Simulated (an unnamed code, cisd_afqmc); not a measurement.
Species: CH$_{6}$Si, charge 0, singlet. CH6Si (methylsilane, SMILES C[SiH3]).
B3LYP-D3(BJ)/def2-TZVP minimum from the unnamed code:
```xyz
8

C      0.0034    -0.0064    -1.2421
Si    -0.0017     0.0033     0.6340
H      0.0118    -1.0282    -1.6256
H     -0.8824     0.4951    -1.6359
H      0.8840     0.5079    -1.6311
H     -0.0132     1.3943     1.1492
H     -1.2005    -0.6969     1.1567
H      1.2042    -0.6795     1.1632
```
Charge 0, spin multiplicity 1.

Atomisation energy term by term, kcal/mol (programs: unnamed code, cisd_afqmc). Radicals and triplets start from unrestricted determinants; spin-orbit coupling is neglected. Correlated methods leave the cores frozen. Rows without X2C or -DK are non-relativistic. The Monte Carlo rows (phaseless AFQMC, CISD trial, step 0.005/hartree) carry one-sigma bars that omit the constraint's bias. Outlying blocks are dropped, and bars are widened where a walk drifts. Over all cases where full CI ran beside it in this data, AFQMC minus full CI had a median of +0.1 mEh and passed +0.4 mEh in a tenth of the cases. CBS(X,Y): correlation extrapolated as X^-3, Hartree-Fock from the larger set (Q,5: extrapolated as (X+1)exp(-9√X)). A bracket is a step between two methods taken in the basis named. 'core' is core correlation in cc-pwCVTZ (1s frozen past Ne), 'X2C' scalar relativity in cc-pVTZ-DK, both at CCSD(T). For partners of very few electrons the exact lower level stands in for a higher one.

```
term                                                basis  kcal/mol
-----------------------  --------------------------------  --------
Hartree-Fock                 CBS(cc-pV(Q+d)Z,cc-pV(5+d)Z)    490.10
CCSD correlation             CBS(cc-pV(Q+d)Z,cc-pV(5+d)Z)    133.27
(T)                          CBS(cc-pV(Q+d)Z,cc-pV(5+d)Z)      4.81
CCSDT(Q) - CCSD(T)                            cc-pV(T+d)Z     -0.01
core correlation                                cc-pwCVTZ      1.00
scalar relativity                         X2C, cc-pVTZ-DK     -0.86
minus zero-point energy  B3LYP-D3(BJ)/def2-TZVP, harmonic    -38.22
sum: D0                                                       590.1
```

The step beyond CCSD(T) by other levels: AFQMC/CISD in cc-pV(D+d)Z 0.54 ± 0.26; CCSDT(Q) in cc-pV(D+d)Z 0.23 kcal/mol.
